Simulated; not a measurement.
Results of r²SCAN (PAW) for tetradymite Sb2Te3.

Run with plane-wave cutoff 600 eV, 10×10×10 k mesh, finite displacements, scalar-relativistic PAW data made under PBE.

The cell has the measured lattice parameters. Conventional cell: a = 4.2558 Å, b = 4.2558 Å, c = 30.3629 Å, α = 90.00°, β = 90.00°, γ = 120.00°.

```
CELL_PARAMETERS angstrom
      2.12790     1.22854    10.12097
     -2.12790     1.22854    10.12097
      0.00000    -2.45709    10.12097
ATOMIC_POSITIONS crystal
  Sb 0.60194 0.60194 0.60194
  Sb 0.39806 0.39806 0.39806
  Te 0.00000 0.00000 0.00000
  Te 0.78732 0.78732 0.78732
  Te 0.21268 0.21268 0.21268
```

Harmonic phonon frequencies (cm⁻¹; i marks an imaginary mode; at Γ without the LO shift):

| q point | frequencies |
|---|---|
| Γ | 0 0 0 50 50 66 66 74 105 105 114 118 118 156 175 |

Note: the cell isn't this level's own, so it is under some stress, which shifts stiffness and frequencies.

The program is an electronic-structure code.
